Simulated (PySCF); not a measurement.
Gas-phase reaction: (CH3)2SiCl2 + 2 C4H6 (butadiene) = (CH3)2SiH2 + 2 C3H4 (propyne) + t-C2H2Cl2

Method: PySCF energies (xtb for GFN2) plus ideal-gas RRHO corrections (1 bar). † marks an energy on the PBE0/def2-TZVP geometry and frequencies; other levels use their own. All species are closed-shell singlets. The harmonic model lacks anharmonicity and excited electronic states, which grow with temperature; levels with a mode under 35 cm⁻¹ are left out. Internal rotation in (CH3)2SiCl2, C4H6 (butadiene), (CH3)2SiH2 is treated as a harmonic vibration of one conformer, which makes the entropy rough.

ΔH° and ΔS° at 298 K: BLYP/def2-TZVP† 487 kJ, 168 J/K; GFN2-xTB 355 kJ, 161 J/K; HF/def2-TZVP† 519 kJ, 168 J/K; M06-2X/def2-TZVP† 518 kJ, 168 J/K.

Q: With the heat capacities included, give log10 K (1 bar) at 600, 1400, 1600, 1800, 2000 K from BLYP/def2-TZVP†, GFN2-xTB, HF/def2-TZVP†, M06-2X/def2-TZVP†.

A: 
| T (K) | BLYP/def2-TZVP† | GFN2-xTB | HF/def2-TZVP† | M06-2X/def2-TZVP† |
|---|---|---|---|---|
| 600 | -33.5 | -22.4 | -36.4 | -36.3 |
| 1400 | -9.4 | -4.8 | -10.6 | -10.6 |
| 1600 | -7.1 | -3.2 | -8.2 | -8.2 |
| 1800 | -5.4 | -1.9 | -6.3 | -6.3 |
| 2000 | -4.0 | -0.9 | -4.9 | -4.9 |
